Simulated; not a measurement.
A run for the program: R-PBE/def2-TZVPPD on C2H4 (SMILES C=C) with ghost functions, monomers drawn apart or pushed together. Files ending in .json are basis or fitting sets from the Basis Set Exchange.

Input:
```yaml
crystal:
  periodic: [false, false, false]
  atoms:
    - {symbol: C, position_ang: [-0.58150730, -0.24367681, -0.01598849]}
    - {symbol: C, position_ang: [0.61768397, 0.32000242, 0.07119156]}
    - {symbol: H, position_ang: [-0.80659325, -1.16662531, 0.50484006]}
    - {symbol: H, position_ang: [-1.37330316, 0.19039615, -0.61470625]}
    - {symbol: H, position_ang: [0.85552135, 1.23807526, -0.45262081]}
    - {symbol: H, position_ang: [1.40550771, -0.12684313, 0.66566728]}
basis:
  gaussian:
    orbitals: def2-TZVPPD.json
    ghost_atoms:
      - {symbol: O, position_ang: [0.27038019, -1.29119630, 5.15816913]}
      - {symbol: C, position_ang: [-0.22403438, -0.31591716, 5.65284322]}
      - {symbol: O, position_ang: [-0.67738559, 0.75131424, 4.98659070]}
      - {symbol: H, position_ang: [-0.36982928, -0.17222843, 6.73187011]}
      - {symbol: H, position_ang: [-0.53828976, 0.60305595, 4.02819585]}
hamiltonian:
  xc: {name: PBE}
scf: {lower_state_search: off}
```

Program output:

```
WARN dft: RAYON_NUM_THREADS=2 ignored (pool sized by the plan → 2); use --threads N
Functional definition: PBE
these checks for a lower state are left out or cut short: stability, starts, cluster_reference, orbital_swaps, neighbouring_geometries, increment
integrals: 0.17 GiB planned
1208 factors; their error is unknown
mean field: 1.38 GiB planned
mean field evaluation 1: about -2128.2417 eV, gradient 5.7e1 eV
mean field evaluation 2: about -2116.9552 eV, gradient 8.3e1 eV
mean field evaluation 4: about -2136.1660 eV, gradient 9.0e-1 eV
mean field evaluation 8: about -2136.1445 eV, gradient 5.2e-1 eV
mean field evaluation 16: about -2136.1448 eV, gradient 1.6e-6 eV
mean field -2136.14479713 eV, -78.5018733636 hartree, gradient 1.6e-6 eV, S^2 0.000000; 0 other end points of the search recorded, 0 dependent functions left out
reference -2136.14483800 eV, -78.5018748656 hartree; 8, 8 occupied and 285, 285 virtual orbitals, 1208 factors
Total energy: -2136.14483800 eV, -78.5018748656 hartree
Checks for a lower state left out: stability, starts, cluster_reference, orbital_swaps, neighbouring_geometries, increment
```

The calculation finished and met its thresholds.

Cost: very roughly 2.3 core-seconds.
